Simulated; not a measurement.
One arrangement of a pair

The pair of HF (SMILES F, atoms 1–2) and CS$_{2}$ (SMILES S=C=S, atoms 3–5), both closed shells, in one local arrangement (a lower one may exist), relaxed at PBE0-D4/def2-TZVP:

| atom | x (Å) | y (Å) | z (Å) |
| --- | --- | --- | --- |
| F1 | -0.0385 | -0.2092 | -2.2255 |
| H2 | 0.1109 | 0.2985 | -1.4646 |
| S3 | 0.4122 | 1.3452 | 0.6588 |
| C4 | -0.0257 | -0.0349 | 1.2309 |
| S5 | -0.4588 | -1.3995 | 1.8004 |

Basis: def2-TZVPPD, with def2-QZVPPD for the basis limit; cores frozen in the correlated methods. B3LYP uses VWN-RPA correlation. Extrapolation: Hartree–Fock as exp(−7.88 √X), correlation as X^−2.97. Interaction energies count from these two fragments, frozen as in the pair, with the counterpoise correction; negative means bound.

(1) What is the interaction energy by CCSD(T) at an estimated basis limit (MP2 extrapolated from triple and quadruple zeta, plus CCSD(T) − MP2 in triple zeta)? (To be estimated.)

(2) Which atoms make the shortest contact between the fragments?

No T1 diagnostic of these runs exceeds 0.020.

Results:

(1) By the calculation: -1.98 kcal/mol. Hartree–Fock alone gives -0.03 kcal/mol at the basis limit. It counts from the two fragments frozen as in the pair.

The same quantity by other methods in triple zeta, and each one's difference from that estimate:
```csv
method,E_int (kcal/mol),difference
PBE-D4,-2.80,-0.82
revPBE-D4,-2.28,-0.30
BLYP-D4,-2.34,-0.36
r2SCAN-D4,-2.49,-0.52
B97M-V,-2.21,-0.23
PBE0-D4,-2.50,-0.52
B3LYP-D4,-2.34,-0.36
HSE06-D4,-2.49,-0.51
wB97X-V,-2.19,-0.22
wB97M-V,-2.21,-0.24
B2PLYP,-1.55,0.42
HF,0.02,1.99
MP2,-1.77,0.21
CCSD,-1.34,0.64
CCSD(T),-1.63,0.35
```
Differences are method less estimate.

(2) H2 and S3, 2.39 Å apart.

Basis-set superposition shift (counterpoise-corrected less uncorrected): CCSD(T) 0.53; MP2 0.52; HF 0.04; PBE0-D4 0.05; wB97M-V 0.05 kcal/mol.

For scale, one of the runs: CCSD(T)/def2-TZVPPD, 196 basis functions, launched by `dft run in.yaml --threads 2 --pin off --events-out ev --progress --plain --max-ram 5222MiB`. Time: 58 s of wall clock on 2 CPU threads; the host was shared. Peak host memory: 2.2 GiB.
